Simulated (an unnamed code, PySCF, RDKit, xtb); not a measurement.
# Which structure has the formula C2FS?

Only the formula C2FS is given (odd number of electrons). Aim: find the structure of lowest free energy at 298.15 K, then its properties.

The funnel: GFN2-xTB relaxations, single points with a density functional, relaxations at PBE0-D3(BJ)/def2-SVP, harmonic vibrations, and a last energy at a higher level. All values are calculated.

7 further runs of the same task are left out: 7 set aside as unsound or not needed.

## (1) Candidates

All bonding patterns within simple valence rules are listed by program: one Lewis structure each, at most two rings and one unusual centre or charged pair. O–O, O–halogen and N–halogen bonds and N–N–N chains are not drawn. That gives 5 candidates.

```tsv
label	SMILES	spin
c234	[C]#S#CF	doublet
c404	[C]=C(F)[S]	doublet
c446	FC1=[C]S1	doublet
c470	FC#C[S]	doublet
c617	[C]#CSF	doublet
```

Candidates are built by distance geometry, with a force field where one applies, in up to four conformers (letters a to d). 16 starts with atoms placed at random are added, to find patterns that the rules miss.

## (2) Cheap relaxation of all starts

All 26 starts are relaxed the same way. One of them, c731 (atoms placed at random), in full:

Contents of start.xyz:

```xyz
4
c731
C      0.280490     0.333370     1.251860
C      0.774560     0.177190    -1.580080
F     -1.137140    -0.002690     0.042890
S     -0.786080     1.025000    -1.207320
```

Command:

```sh
$ xtb start.xyz --gfn 2 --opt --uhf 1
```

Log, cut to the lines that bear on the results:

```text
* xtb version 6.7.1
[...]
          :  # basis functions                  22          :
[...]
          :  # electrons                        21          :
[...]
          :  Hamiltonian                  GFN2-xTB          :
[...]
          :  net charge                          0          :
          :  unpaired electrons                  1          :
[...]
   *** convergence criteria satisfied after 34 iterations ***
[...]
   *** GEOMETRY OPTIMIZATION CONVERGED AFTER 21 ITERATIONS ***
[...]
   *** convergence criteria satisfied after 3 iterations ***
[...]
         ::                     SUMMARY                     ::
         :::::::::::::::::::::::::::::::::::::::::::::::::::::
         :: total energy             -12.058594335640 Eh    ::
         :: gradient norm              0.000459082080 Eh/a0 ::
         :: HOMO-LUMO gap              2.341087954226 eV    ::
         ::.................................................::
         :: SCC energy               -12.171319014783 Eh    ::
         :: -> isotropic ES            0.006994849024 Eh    ::
         :: -> anisotropic ES          0.000970101211 Eh    ::
         :: -> anisotropic XC          0.004480295424 Eh    ::
         :: -> dispersion             -0.002194445544 Eh    ::
         :: repulsion energy           0.112724679143 Eh    ::
         :: add. restraining           0.000000000000 Eh    ::
         :: total charge               0.000000000000 e     ::
         :::::::::::::::::::::::::::::::::::::::::::::::::::::
[...]
        11        1.0000           -0.3957382             -10.7686 (HOMO)
        12                         -0.3097048              -8.4275 (LUMO)
[...]
     #   Z          covCN         q      C6AA      α(0)
     1   6 C        0.995    -0.145    40.732    10.727
     2   6 C        1.957    -0.025    31.734     9.097
     3   9 F        0.786    -0.217    11.410     3.990
     4  16 S        1.776     0.386   126.275    18.914
[...]
     #   Z sym  total        # sym  WBO       # sym  WBO       # sym  WBO
 ---------------------------------------------------------------------------
     1   6 C    2.952 --     2 C    2.501     4 S    0.380
     2   6 C    3.879 --     1 C    2.501     4 S    1.339
     3   9 F    1.171 --     4 S    1.061
     4  16 S    2.781 --     2 C    1.339     3 F    1.061     1 C    0.380
 ---------------------------------------------------------------------------
[...]
molecular dipole:
                 x           y           z       tot (Debye)
 q only:       -0.282       0.498      -0.773
   full:       -0.585       0.384      -0.924       2.945
molecular quadrupole (traceless):
[...]
          | TOTAL ENERGY              -12.058594335640 Eh   |
          | GRADIENT NORM               0.000459082080 Eh/α |
          | HOMO-LUMO GAP               2.341087954226 eV   |
           -------------------------------------------------
[...]
```

## (3) Distinct minima at GFN2-xTB

26 of the 26 relaxations converged; 22 ended on a minimum already found. 4 distinct structures remain:

```tsv
label	start	SMILES after	spin	energy (kcal/mol)
c079	random and drawn	FC#C[S]	doublet	0.0
c560	random and drawn	FC1=[C]S1	doublet	33.0
c889	random and drawn	[C]#CSF	doublet	51.0
c043	random	[C][C][F][S] ‡	doublet	114.9
```

‡ marks the bonded skeleton alone, with all bonds drawn single: no Lewis structure was assigned that passes a check against the bond lengths.

GFN2-xTB has no spin polarisation, so it can't rank spin states and is rough for open shells.

## (4) Single points on the low minima

A choice of the minima (the low ones first, few conformers of a pattern, up to a cap) and the lowest that fell apart get a single point at r2SCAN-D4/def2-SVP on the tight-binding geometry, and one at HF/STO-3G for comparison. The first, c079:

Contents of input.yaml:

```yaml
basis:
  gaussian:
    orbitals: def2-SVP
crystal:
  periodic: [false, false, false]
  atoms:
    - {symbol: C, position_ang: [-0.182015, -1.017344, 0.147023]}
    - {symbol: C, position_ang: [0.654767, -0.217365, 0.515194]}
    - {symbol: F, position_ang: [1.541902, 0.626593, 0.900810]}
    - {symbol: S, position_ang: [-1.303874, -2.087404, -0.345746]}
magnetization:
  spin_polarized: true
  initial_magnetization: 1
hamiltonian:
  xc: r2scan
  dispersion: d4
scf:
  lower_state_search: off
output: {orbitals: {seedname: orbitals}}
```

Command:

```sh
$ dft run input.yaml --threads 1 --pin off --max-ram 2610MiB --events-out events.jsonl --progress --plain --runs-dir runs
```

Log, cut to the lines that bear on the results:

```text
Warning: RAYON_NUM_THREADS=1 ignored (pool sized by the plan → 1); use --threads N
Functional definition: r2SCAN
  name "r2SCAN"
[...]
669 factors; their error is unknown
[...]
mean field -15612.27330856 eV, -573.7404617108 hartree, gradient 5.5e-6 eV, S^2 0.763708; 0 other end points of the search recorded, 0 dependent functions left out
reference -15612.27331352 eV, -573.7404618931 hartree; 19, 18 occupied and 41, 42 virtual orbitals, 669 factors
Total energy: -15612.29011036 eV, -573.7410791655 hartree
Checks for a lower state left out: stability, starts, cluster_reference, orbital_swaps, neighbouring_geometries, increment
```

It took 15 s on 1 thread of Intel Xeon 6975P-C (Granite Rapids), shared host.

Relative energies in kcal/mol, each column from its lowest structure that stays in one piece:

```tsv
label	SMILES	spin	GFN2-xTB	HF/STO-3G	r2SCAN-D4/def2-SVP
c079	FC#C[S]	doublet	0.0	0.0	0.0
c560	FC1=[C]S1	doublet	33.0	44.8	24.3
c889	[C]#CSF	doublet	51.0	64.0	51.5
c043	[C][C][F][S] ‡	doublet	114.9	147.1	167.7
```

‡ marks the bonded skeleton alone, with all bonds drawn single: no Lewis structure was assigned that passes a check against the bond lengths.

## (5) Third filter: density-functional geometries

3 candidates are relaxed at PBE0-D3(BJ)/def2-SVP (chosen among the lowest in one piece). The first, c079:

Contents of input.yaml:

```yaml
crystal:
  periodic: [false, false, false]
  atoms:
    - {symbol: C, position_ang: [-0.182015, -1.017344, 0.147023]}
    - {symbol: C, position_ang: [0.654767, -0.217365, 0.515194]}
    - {symbol: F, position_ang: [1.541902, 0.626593, 0.900810]}
    - {symbol: S, position_ang: [-1.303874, -2.087404, -0.345746]}
basis:
  gaussian: {orbitals: def2-SVP}
relax: {f_tol: 0.003}
magnetization: {spin_polarized: true, initial_magnetization: 1}
hamiltonian: {xc: {name: PBE0}, dispersion: d3bj}
```

Command:

```sh
$ dft run input.yaml --threads 1 --pin off --max-ram 2610MiB --events-out events.jsonl --progress --plain --runs-dir runs
```

Log, cut to the lines that bear on the results:

```text
Warning: RAYON_NUM_THREADS=1 ignored (pool sized by the plan → 1); use --threads N
[...]
Functional definition: PBE0
  name "PBE0"
[...]
639 factors; integrals over basis functions are off by at most 2.5e-4 eV
[...]
mean field -15606.51251786 eV, -573.5287565571 hartree, gradient 1.3e-10 eV, S^2 0.764674; 2 other end points of the search recorded, 0 dependent functions left out
[...]
reference -15606.51252959 eV, -573.5287569883 hartree; 19, 18 occupied and 41, 42 virtual orbitals, 639 factors
relax step   1: F+E_penalty+E_count = -15606.57339412 eV  Δ(F+E_penalty+E_count) = +0.000e0 eV  max|allowed force component| = 1.585e0 eV/Å  Δτ_max = 0.0000 Å  (457 SCF iters, accepted)
[...]
relax step   4: F+E_penalty+E_count = -15606.59086075 eV  Δ(F+E_penalty+E_count) = -2.757e-5 eV  max|allowed force component| = 9.047e-3 eV/Å  Δτ_max = 0.0011 Å  (228 SCF iters, accepted)
[...]
relax step   5: F+E_penalty+E_count = -15606.59086228 eV  Δ(F+E_penalty+E_count) = -1.528e-6 eV  max|allowed force component| = 1.201e-3 eV/Å  Δτ_max = 0.0002 Å  (210 SCF iters, accepted)
639 factors; integrals over basis functions are off by at most 2.7e-4 eV
[...]
mean field -15606.53002201 eV, -573.5293998230 hartree, gradient 2.5e-10 eV, S^2 0.765409; 3 other end points of the search recorded, 0 dependent functions left out
[...]
reference -15606.53003376 eV, -573.5294002547 hartree; 19, 18 occupied and 41, 42 virtual orbitals, 639 factors
Total energy: -15606.59087403 eV, -573.5316360932 hartree
Atom 0 at    -0.184768    -1.020012     0.145189 Å, force    -0.000644     0.000826     0.000862 eV/Å
Atom 1 at     0.662543    -0.210315     0.518039 Å, force     0.000964    -0.000472    -0.001201 eV/Å
Atom 2 at     1.538370     0.623500     0.899905 Å, force    -0.000357     0.000056     0.000516 eV/Å
Atom 3 at    -1.305365    -2.088693    -0.345852 Å, force     0.000037    -0.000409    -0.000178 eV/Å
Dipole moment:     0.149645     0.142635     0.065454 e Å
```

It took 89 s on 1 thread of Intel Xeon 6975P-C (Granite Rapids), shared host.

Energy change by step (eV): 0.0000, -0.0165, -0.0174, -0.0175, -0.0175.

After the run. Bond lengths: C1–C2 1.230 Å, C2–F3 1.268 Å, C1–S4 1.624 Å. Angles: C1–C2–F3 179.8°, C2–C1–S4 179.9°.

## (6) Ranking at PBE0-D3(BJ)/def2-SVP

```tsv
label	spin	r2SCAN-D4/def2-SVP (kcal/mol)	PBE0-D3(BJ)/def2-SVP, relaxed (kcal/mol)	time
c079	doublet	0.0	0.0	89 s
c560	doublet	24.3	22.5	11 s
c889	doublet	51.5	50.1	13 s
```

c079: Bond lengths: C1–C2 1.230 Å, C2–F3 1.268 Å, C1–S4 1.624 Å. Angles: C1–C2–F3 179.8°, C2–C1–S4 179.9°.

c560: Bond lengths: C1–C2 1.343 Å, C2–F3 1.290 Å, C2–S4 1.688 Å. Angles: C1–C2–F3 145.4°, C1–C2–S4 79.4°, F3–C2–S4 135.2°. A long bond or contact: C1–S4 1.954 Å.

c889: Bond lengths: C1–C2 1.295 Å, C2–S4 1.589 Å, F3–S4 1.632 Å. Angles: C1–C2–S4 172.7°, C2–S4–F3 106.6°.

## (7) Are they minima? Harmonic frequencies

The lowest few in one piece go on as finalists. Harmonic vibrations at PBE0-D3(BJ)/def2-SVP test each finalist and give the zero-point energy and the thermal terms. The first, c079:

Contents of input.yaml:

```yaml
crystal:
  periodic: [false, false, false]
  atoms:
    - {symbol: C, position_ang: [0.000000, 0.000000, -0.525842]}
    - {symbol: C, position_ang: [0.000000, 0.000000, 0.704020]}
    - {symbol: F, position_ang: [0.000000, 0.000000, 1.972144]}
    - {symbol: S, position_ang: [0.000000, 0.000000, -2.150322]}
basis:
  gaussian:
    orbitals: def2-SVP
magnetization:
  spin_polarized: true
  initial_magnetization: 1
hamiltonian:
  xc: pbe0
  dispersion: d3bj
scf:
  lower_state_search: "off"
phonons: {}
```

Command:

```sh
$ dft run input.yaml --threads 1 --pin off --max-ram 2610MiB --events-out events.jsonl --progress --plain --runs-dir runs
```

Log, cut to the lines that bear on the results:

```text
Warning: RAYON_NUM_THREADS=1 ignored (pool sized by the plan → 1); use --threads N
Functional definition: PBE0
  name "PBE0"
[...]
639 factors; integrals over basis functions are off by at most 3.9e-4 eV
[...]
mean field -15606.53002340 eV, -573.5293998739 hartree, gradient 3.8e-6 eV, S^2 0.765409; 0 other end points of the search recorded, 0 dependent functions left out
[...]
reference -15606.53003514 eV, -573.5294003054 hartree; 19, 18 occupied and 41, 42 virtual orbitals, 639 factors
[...]
639 factors; integrals over basis functions are off by at most 3.9e-4 eV
mean field -15606.53001035 eV, -573.5293993943 hartree, gradient 2.6e-6 eV, S^2 0.765409; 0 other end points of the search recorded, 0 dependent functions left out
[...]
reference -15606.53002209 eV, -573.5293998258 hartree; 19, 18 occupied and 41, 42 virtual orbitals, 639 factors
[...]
639 factors; integrals over basis functions are off by at most 3.9e-4 eV
[...]
639 factors; integrals over basis functions are off by at most 3.8e-4 eV
mean field -15606.52993200 eV, -573.5293965151 hartree, gradient 2.2e-6 eV, S^2 0.765394; 0 other end points of the search recorded, 0 dependent functions left out
[...]
reference -15606.52994375 eV, -573.5293969468 hartree; 19, 18 occupied and 41, 42 virtual orbitals, 639 factors
Total energy: -15606.59087541 eV, -573.5316361441 hartree
Atom 0 at     0.000000     0.000000    -0.525842 Å, force    -0.000000    -0.000000     0.000358 eV/Å
Atom 1 at     0.000000     0.000000     0.704020 Å, force     0.000000     0.000000     0.000008 eV/Å
Atom 2 at     0.000000     0.000000     1.972144 Å, force    -0.000000     0.000000    -0.000020 eV/Å
Atom 3 at     0.000000     0.000000    -2.150322 Å, force    -0.000000     0.000000    -0.000346 eV/Å
Dipole moment:    -0.000000    -0.000000     0.216851 e Å
Vibrations: 148.47 215.44 312.59 421.60 639.43 1256.27 2258.13 cm⁻¹, zero-point energy 0.325578 eV
Checks for a lower state left out: stability, starts, cluster_reference, orbital_swaps, neighbouring_geometries, increment
```

Wall time 17 s (1 thread of Intel Xeon 6975P-C (Granite Rapids), shared host).

## (8) Zero-point energy and free-energy terms

At 298.15 K and 1 atm, ideal gas, rigid rotor and harmonic oscillator:

```tsv
label	SMILES	spin	point group	lowest mode (cm⁻¹)	zero-point (kcal/mol)	G − E (kcal/mol)
c079	FC#C[S]	doublet	C∞v	148	7.5	-8.6
c560	FC1=[C]S1	doublet	Cs	379	7.1	-10.0
c889	[C]#CSF	doublet	Cs	137	6.1	-11.5
```

## (9) The final energy

Each finalist gets a single point at CCSD(T)/def2-SVP.

c079, CCSD(T)/def2-SVP:

Contents of input.yaml:

```yaml
basis:
  gaussian: {orbitals: def2-SVP}
crystal:
  periodic: [false, false, false]
  atoms:
    - {symbol: C, position_ang: [0.000000, 0.000000, -0.525842]}
    - {symbol: C, position_ang: [0.000000, 0.000000, 0.704020]}
    - {symbol: F, position_ang: [0.000000, 0.000000, 1.972144]}
    - {symbol: S, position_ang: [0.000000, 0.000000, -2.150322]}
total_charge: 0
magnetization: {spin_polarized: true, initial_magnetization: 1}
correlation: {method: ccsd_t, frozen_orbitals: {S: 5, F: 1, C: 1}}
scf: {omitted_lower_state_checks: [cluster_reference]}
```

Command:

```sh
$ dft run input.yaml --threads 1 --pin off --max-ram 2610MiB --events-out events.jsonl --progress --plain --runs-dir runs
```

Log, cut to the lines that bear on the results:

```text
Warning: RAYON_NUM_THREADS=1 ignored (pool sized by the plan → 1); use --threads N
Functional definition: HF
  name "HF"
[...]
580 factors; integrals over basis functions are off by at most 1.2e-3 eV
[...]
mean field -15573.51526815 eV, -572.3161299966 hartree, gradient 3.0e-6 eV, S^2 0.880828; 2 other end points of the search recorded, 0 dependent functions left out
8 core orbitals not correlated: weight in the atoms' cores, before any rotation towards them, 1.000 or more for the frozen orbitals, at most 0.000 for the correlated occupied ones
reference -15573.51526815 eV, -572.3161299966 hartree; 11, 10 occupied and 41, 42 virtual orbitals, 580 factors
second order -14.24388943 eV of doubles, -0.00000000 eV of singles
cycle   1  -14.40324183 eV  change   -1.6e-1 eV  update   1.1e-1
[...]
cycle  11  -15.05573365 eV  change   -1.3e-5 eV  update   2.2e-5
perturbative correction -0.53960246 eV, -0.0198300248 hartree
Total energy: -15589.11060426 eV, -572.8892480278 hartree
Checks for a lower state left out: cluster_reference
```

Run time: 2.2 s. Hardware: 1 thread of Intel Xeon 6975P-C (Granite Rapids), shared host.

## (10) c079 at MP2/def2-TZVPP

Contents of input.yaml:

```yaml
basis:
  gaussian: {orbitals: def2-TZVPP}
crystal:
  periodic: [false, false, false]
  atoms:
    - {symbol: C, position_ang: [0.000000, 0.000000, -0.525842]}
    - {symbol: C, position_ang: [0.000000, 0.000000, 0.704020]}
    - {symbol: F, position_ang: [0.000000, 0.000000, 1.972144]}
    - {symbol: S, position_ang: [0.000000, 0.000000, -2.150322]}
correlation: {method: mp2, frozen_orbitals: {S: 5, F: 1, C: 1}}
magnetization: {spin_polarized: true, initial_magnetization: 1}
```

Command:

```sh
$ dft run input.yaml --threads 1 --pin off --max-ram 2610MiB --events-out events.jsonl --progress --plain --runs-dir runs
```

Log:

```text
Warning: RAYON_NUM_THREADS=1 ignored (pool sized by the plan → 1); use --threads N
Functional definition: HF
  name "HF"
  exchange = exact_x
  correlation = 0
851 factors; integrals over basis functions are off by at most 1.2e-3 eV
mean field evaluation 1: about -15581.2329 eV, gradient 1.6e1 eV
mean field evaluation 2: about -15581.2429 eV, gradient 1.6e1 eV
mean field evaluation 4: about -15582.8261 eV, gradient 3.4e0 eV
mean field evaluation 8: about -15583.0404 eV, gradient 3.7e-1 eV
mean field evaluation 16: about -15583.0551 eV, gradient 2.7e-6 eV
mean field -15583.05508434 eV, -572.6667117753 hartree, gradient 2.7e-6 eV, S^2 0.894394; 2 other end points of the search recorded, 0 dependent functions left out
8 core orbitals not correlated: weight in the atoms' cores, before any rotation towards them, 1.000 or more for the frozen orbitals, at most 0.000 for the correlated occupied ones
reference -15583.05508434 eV, -572.6667117753 hartree; 11, 10 occupied and 116, 117 virtual orbitals, 851 factors
second order -18.31785487 eV of doubles, -0.00000000 eV of singles
Total energy: -15601.37293921 eV, -573.3398805256 hartree
```

Wall time 3.3 s (1 thread of Intel Xeon 6975P-C (Granite Rapids), shared host).

## (11) c560 at CCSD(T)/def2-SVP

Contents of input.yaml:

```yaml
crystal:
  periodic: [false, false, false]
  atoms:
    - symbol: C
      position_ang: [-0.031249, -0.999687, 0.671427]
    - symbol: C
      position_ang: [0.291838, 0.166256, 0.088889]
    - symbol: F
      position_ang: [1.203348, 1.069507, -0.047076]
    - symbol: S
      position_ang: [-1.269076, -0.059176, -0.512940]
basis:
  gaussian:
    orbitals: def2-SVP
magnetization:
  spin_polarized: true
  initial_magnetization: 1
correlation:
  method: ccsd_t
  frozen_orbitals: {S: 5, F: 1, C: 1}
scf:
  omitted_lower_state_checks: [cluster_reference]
```

Command:

```sh
$ dft run input.yaml --threads 1 --pin off --max-ram 2610MiB --events-out events.jsonl --progress --plain --runs-dir runs
```

Log, cut to the lines that bear on the results:

```text
Warning: RAYON_NUM_THREADS=1 ignored (pool sized by the plan → 1); use --threads N
Functional definition: HF
  name "HF"
[...]
578 factors; integrals over basis functions are off by at most 9.9e-4 eV
[...]
mean field -15572.16077694 eV, -572.2663533630 hartree, gradient 6.5e-6 eV, S^2 0.776381; 0 other end points of the search recorded, 0 dependent functions left out
8 core orbitals not correlated: weight in the atoms' cores, before any rotation towards them, 1.000 or more for the frozen orbitals, at most 0.000 for the correlated occupied ones
reference -15572.16077694 eV, -572.2663533630 hartree; 11, 10 occupied and 41, 42 virtual orbitals, 578 factors
second order -14.76969470 eV of doubles, -0.00000000 eV of singles
cycle   1  -14.78361070 eV  change   -1.4e-2 eV  update   1.1e-1
[...]
cycle  12  -15.34683694 eV  change    2.4e-6 eV  update   1.4e-5
perturbative correction -0.63565358 eV, -0.0233598383 hartree
Total energy: -15588.14326746 eV, -572.8536990563 hartree
Checks for a lower state left out: cluster_reference
```

It took 2.9 s on 1 thread of Intel Xeon 6975P-C (Granite Rapids), shared host.

## (12) The ranking

Energies in kcal/mol from c079; G adds the thermal terms to the CCSD(T)/def2-SVP energy. The columns left of the relaxed level are at the tight-binding geometries.

```tsv
label	SMILES	spin	GFN2-xTB	HF/STO-3G	r2SCAN-D4/def2-SVP	PBE0-D3(BJ)/def2-SVP	HF/def2-SVP	MP2/def2-SVP	CCSD(T)/def2-SVP	G	share at equilibrium	T1
c079	FC#C[S]	doublet	0.0	0.0	0.0	0.0	0.0	0.0	0.0	0.0	100.0 %	0.027
c560	FC1=[C]S1	doublet	33.0	44.8	24.3	22.5	31.2	19.1	22.3	20.9	< 0.1 %	0.019
c889	[C]#CSF	doublet	51.0	64.0	51.5	50.1	51.2	51.1	48.4	45.5	< 0.1 %	0.030
```

Lowest found: c079, `FC#C[S]`, a doublet of point group C∞v. Bond lengths: C1–C2 1.230 Å, C2–F3 1.268 Å, C1–S4 1.624 Å. Angles: C1–C2–F3 180.0°, C2–C1–S4 180.0°.

```xyz
4

C     0.0000    0.0000   -0.5258
C     0.0000    0.0000    0.7040
F     0.0000    0.0000    1.9721
S     0.0000    0.0000   -2.1503
```

## (13) Density, orbitals and dipole (PBE0/def2-TZVPD)

Contents of input.yaml:

```yaml
crystal:
  periodic: [false, false, false]
  atoms:
    - {symbol: C, position_ang: [0.000000, 0.000000, -0.525842]}
    - {symbol: C, position_ang: [0.000000, 0.000000, 0.704020]}
    - {symbol: F, position_ang: [0.000000, 0.000000, 1.972144]}
    - {symbol: S, position_ang: [0.000000, 0.000000, -2.150322]}
basis:
  gaussian:
    orbitals: def2-TZVPD
magnetization:
  spin_polarized: true
  initial_magnetization: 1
hamiltonian:
  xc: {name: PBE0}
output: {forces: true, orbitals: {seedname: orbitals}}
```

Command:

```sh
$ dft run input.yaml --threads 1 --pin off --max-ram 2610MiB --events-out events.jsonl --progress --plain --runs-dir runs
```

Log, cut to the lines that bear on the results:

```text
Warning: RAYON_NUM_THREADS=1 ignored (pool sized by the plan → 1); use --threads N
Functional definition: PBE0
  name "PBE0"
[...]
860 factors; their error is unknown
[...]
mean field -15615.88358363 eV, -573.8731368723 hartree, gradient 3.1e-5 eV, S^2 0.767641; 0 other end points of the search recorded, 0 dependent functions left out
[...]
reference -15615.88362379 eV, -573.8731383483 hartree; 19, 18 occupied and 141, 142 virtual orbitals, 860 factors
Total energy: -15615.88362379 eV, -573.8731383483 hartree
Atom 0 at     0.000000     0.000000    -0.525842 Å, force    -0.000000     0.000000     0.627599 eV/Å
Atom 1 at     0.000000     0.000000     0.704020 Å, force     0.000000     0.000000    -0.878025 eV/Å
Atom 2 at     0.000000     0.000000     1.972144 Å, force    -0.000000    -0.000000    -0.104858 eV/Å
Atom 3 at     0.000000     0.000000    -2.150322 Å, force    -0.000000    -0.000000     0.355283 eV/Å
Dipole moment:    -0.000000    -0.000000     0.227960 e Å
```

Run time: 5.1 s. Hardware: 1 thread of Intel Xeon 6975P-C (Granite Rapids), shared host.

(Continued in part 2 of 2.)
